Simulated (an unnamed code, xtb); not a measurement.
Bonds broken one at a time in the series CF3-X. All species are isolated molecules in the gas phase. One relaxed conformer stands for each flexible species; it need not be the lowest. Strings in code marks are SMILES.

Quantity: homolytic bond dissociation enthalpy at 298 K (no spin–orbit term), in kJ/mol. Thermal and zero-point terms are GFN2-xTB rigid-rotor harmonic values (xtb).

A: F–C bond of `F[C](F)(F)[GeH3]`, giving `F[C](F)[GeH3]` and `[F]`
B: C–Cl bond of `FC(F)(F)Cl`, giving `F[C](F)F` and `[Cl]`
C: F–C bond of `FC(F)(F)[SiH3]`, giving `F[C](F)[SiH3]` and `[F]`
D: F–C bond of `FC(F)(F)Cl`, giving `F[C](F)Cl` and `[F]`
E: F–C bond of `FC(F)(F)Br`, giving `F[C](F)Br` and `[F]`
F: C–Br bond of `FC(F)(F)Br`, giving `F[C](F)F` and `[Br]`

**Question.** Put the candidates in order of homolytic bond dissociation enthalpy at 298 K (no spin–orbit term), lowest first, for frozen-core CCSD(T)/def2-TZVPP // B3LYP-D3(BJ)/def2-TZVP (unnamed code).

**Answer.** F (299.2 kJ/mol), B (353.3 kJ/mol), C (490.7 kJ/mol), A (497.3 kJ/mol), E (499.7 kJ/mol), D (504.9 kJ/mol)
